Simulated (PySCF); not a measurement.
Gas-phase reaction: AlF3.NH3 = Al + HF + 2 F + NH2

Method: PySCF energies plus ideal-gas RRHO corrections (1 bar). † marks an energy on the PBE0/def2-TZVP geometry and frequencies. MP2 and CCSD(T) freeze the core. Open shells (unrestricted): Al (multiplicity 2), F (multiplicity 2), NH2 (multiplicity 2); the rest are closed-shell singlets. Spin-orbit splitting is ignored; it lowers the true energy and changes the entropy of Al, F. Adducts (AlF3.NH3) have no counterpoise correction, and HF, PBE, BLYP, B3LYP and PBE0 lack dispersion. AlF3.NH3: computed as isolated molecules; such fragments, hydroxides, amides, oligomers or adducts are transient or little studied in the gas. MP2 isn't extrapolated to the basis-set limit. CCSD(T) isn't extrapolated to the basis-set limit.

PBE0/def2-QZVP† gives ΔH°(298 K) = 1766 kJ.

Task: What do MP2/def2-SVP†, CCSD(T)/def2-SVP†, ωB97X-V/def2-TZVP† give?

Result: MP2/def2-SVP†: 1829 kJ; CCSD(T)/def2-SVP†: 1734 kJ; ωB97X-V/def2-TZVP†: 1812 kJ. For scale, ΔH°(298 K) is 1766 kJ at this level, 1812 kJ at ωB97M-V/def2-TZVP†, and runs from 1419 to 2046 kJ over the 19 levels computed.
